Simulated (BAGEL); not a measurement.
# MgH2S (SMILES [MgH][SH]) at RI-MP2/cc-pVTZ (density fitting with qzvpp-jkfit)

Aim: the energy change on altering one bond length of MgH2S at RI-MP2/cc-pVTZ (density fitting with qzvpp-jkfit), from 2 runs. 

The calculation is run with BAGEL 1.2.2.

1 further run of the same task is left out (set aside as unsound or not needed).

### Step 1. Starting point

The species is MgH2S (4 atoms), meant as a singlet with charge 0. SMILES: `[MgH][SH]`. Geometry: relaxed at PBE0-D4/def2-TZVP.

Bond lengths: Mg1–S2 2.296 Å, Mg1–H3 1.694 Å, S2–H4 1.345 Å. Angles: Mg1–S2–H4 92.9°, S2–Mg1–H3 179.4°.

### Step 2. The energy at RI-MP2/cc-pVTZ (density fitting with qzvpp-jkfit)

Contents of input.json:

```json
{ "bagel" : [

{
  "title" : "molecule",
  "basis" : "cc-pvtz.json",
  "df_basis" : "qzvpp-jkfit",
  "angstrom" : true,
  "geometry" : [
    { "atom" : "Mg", "xyz" : [   -0.036000,   -0.777000,    0.271800 ] },
    { "atom" : "S", "xyz" : [   -0.566100,    1.000300,   -1.081300 ] },
    { "atom" : "H", "xyz" : [    0.342700,   -2.097900,    1.261800 ] },
    { "atom" : "H", "xyz" : [    0.314900,    1.814400,   -0.472700 ] }
  ]
},
{ "title" : "hf" },
{ "title" : "mp2", "ncore" : 6 }

]}
```

The basis set cc-pVTZ is read from a file made from the Basis Set Exchange's data (not shown).

Command:

```bash
$ BAGEL_NUM_THREADS=1 BAGEL input.json > input.out
```

The program printed:

```text
* using 1 threads per process

  ===============================================================
  ===============================================================

  *** Geometry ***

  { "atom" : "Mg", "xyz" : [     -0.068030,     -1.468317,      0.513628 ] },
  { "atom" : "S", "xyz" : [     -1.069774,      1.890293,     -2.043361 ] },
  { "atom" : "H", "xyz" : [      0.647609,     -3.964456,      2.384456 ] },
  { "atom" : "H", "xyz" : [      0.595075,      3.428719,     -0.893274 ] },

  Number of auxiliary basis functions:      276

  Since a DF basis is specified, we compute 2- and 3-index integrals:
    o Being stored without compression. Storage requirement is 0.020 GB

  Number of basis functions:       96
  Number of electrons      :       30

    * METHOD: MOLECULE                             0.14

  *** RHF ***

  === Nuclear Repulsion ===
    58.8812053004

      * DIIS with orbital gradients will be used.

  === RHF iteration (cc-pvtz.json) ===
      0       -598.28352696          0.01188531           0.04
      1       -598.34801472          0.00451188           0.03
      2       -598.35748534          0.00112978           0.04
      3       -598.35833878          0.00020567           0.04
      4       -598.35836748          0.00006525           0.04
      5       -598.35837102          0.00001536           0.04
      6       -598.35837124          0.00000339           0.03
      7       -598.35837125          0.00000096           0.03
      8       -598.35837125          0.00000031           0.03
      9       -598.35837125          0.00000010           0.03
     10       -598.35837125          0.00000003           0.03
     11       -598.35837125          0.00000001           0.03
     12       -598.35837125          0.00000000           0.03
    * SCF iteration converged.

    * Permanent dipole moment:
           (   -0.280917,     0.197255,    -0.391904) a.u.

    * METHOD: HF                                   0.58

  *** RHF ***

  === Nuclear Repulsion ===
    58.8812053004

      * DIIS with orbital gradients will be used.

  === RHF iteration (cc-pvtz.json) ===
      0       -598.35837125          0.00000000           0.03
    * SCF iteration converged.

    * Permanent dipole moment:
           (   -0.280917,     0.197255,    -0.391904) a.u.

  === DF-MP2 calculation ===

    * freezing 6 orbitals
    * 3-index integral transformation done
    * assembly done

      MP2 correlation energy:   -0.2453430994      0.02

      MP2 total energy:       -598.6037143520

    * METHOD: MP2                                  0.10

  ===============================================================
```

Run time: 1.1 s. Hardware: 1 thread of Intel Xeon Platinum 8259CL at 2.50GHz (Skylake/Cascade Lake), shared host; peak memory 0.08 GiB.

### Step 3. The distorted shape, same level

Contents of input.json:

```json
{ "bagel" : [

{
  "title" : "molecule",
  "basis" : "cc-pvtz.json",
  "df_basis" : "qzvpp-jkfit",
  "angstrom" : "true",
  "geometry" : [
    { "atom" : "Mg", "xyz" : [   -0.740804,   -1.428284,   -0.215083 ] },
    { "atom" : "S", "xyz" : [   -1.270904,    0.349016,   -1.568183 ] },
    { "atom" : "H", "xyz" : [   -0.362104,   -2.749184,    0.774917 ] },
    { "atom" : "H", "xyz" : [    0.314900,    1.814400,   -0.472700 ] }
  ]
},
{
  "title" : "hf"
},
{
  "title" : "mp2",
  "ncore" : 6
}

]}
```

The basis set cc-pVTZ is read from a file made from the Basis Set Exchange's data (not shown).

Command:

```bash
$ BAGEL_NUM_THREADS=1 BAGEL input.json > input.out
```

The program printed:

```text
* using 1 threads per process

  ===============================================================
  ===============================================================

  *** Geometry ***

  { "atom" : "Mg", "xyz" : [     -1.399917,     -2.699066,     -0.406448 ] },
  { "atom" : "S", "xyz" : [     -2.401660,      0.659545,     -2.963436 ] },
  { "atom" : "H", "xyz" : [     -0.684277,     -5.195205,      1.464381 ] },
  { "atom" : "H", "xyz" : [      0.595075,      3.428719,     -0.893274 ] },

  Number of auxiliary basis functions:      276

  Since a DF basis is specified, we compute 2- and 3-index integrals:
    o Being stored without compression. Storage requirement is 0.020 GB

  Number of basis functions:       96
  Number of electrons      :       30

    * METHOD: MOLECULE                             0.23

  *** RHF ***

  === Nuclear Repulsion ===
    55.5920045496

      * DIIS with orbital gradients will be used.

  === RHF iteration (cc-pvtz.json) ===
      0       -598.04993630          0.01518616           0.04
      1       -598.12729523          0.01172407           0.04
      2       -598.20404873          0.00162518           0.04
      3       -598.20675443          0.00046751           0.03
      4       -598.20696728          0.00013338           0.03
      5       -598.20699263          0.00004483           0.03
      6       -598.20699458          0.00000612           0.04
      7       -598.20699462          0.00000167           0.05
      8       -598.20699462          0.00000063           0.05
      9       -598.20699462          0.00000037           0.06
     10       -598.20699462          0.00000014           0.05
     11       -598.20699462          0.00000003           0.05
     12       -598.20699462          0.00000001           0.05
     13       -598.20699462          0.00000000           0.06
    * SCF iteration converged.

    * Permanent dipole moment:
           (   -0.004953,     0.459773,    -0.204528) a.u.

    * METHOD: HF                                   0.79

  *** RHF ***

  === Nuclear Repulsion ===
    55.5920045496

      * DIIS with orbital gradients will be used.

  === RHF iteration (cc-pvtz.json) ===
      0       -598.20699462          0.00000000           0.03
    * SCF iteration converged.

    * Permanent dipole moment:
           (   -0.004953,     0.459772,    -0.204528) a.u.

  === DF-MP2 calculation ===

    * freezing 6 orbitals
    * 3-index integral transformation done
    * assembly done

      MP2 correlation energy:   -0.2594501345      0.02

      MP2 total energy:       -598.4664447582

    * METHOD: MP2                                  0.11

  ===============================================================
```

Wall time 1.5 s (1 thread of Intel Xeon Platinum 8259CL at 2.50GHz (Skylake/Cascade Lake), shared host); peak memory 0.08 GiB.

### Step 4. Summary of results

At RI-MP2/cc-pVTZ (density fitting with qzvpp-jkfit), 6 core orbitals frozen:

| quantity | value |
| --- | --- |
| first shape: total energy | -598.60371 Eh |
| first shape: correlation energy (6 core orbitals frozen) | -245.3 mEh |
| distorted shape: total energy | -598.46644 Eh |
| distorted shape: correlation energy (6 core orbitals frozen) | -259.5 mEh |
| energy change with the S2–H4 bond stretched from 1.345 to 2.421 Å | 3.735 eV |

One bond (distorted shape) is far stretched, which a spin-restricted single reference describes badly; perturbation theory on it can break down and give far too much correlation. With the S2–H4 bond stretched from 1.345 to 2.421 Å the energy rises by 3.74 eV (86 kcal/mol). The first shape isn't relaxed at this level, so the change isn't measured from a minimum. A restricted reference can't describe the breaking bond well at this length.
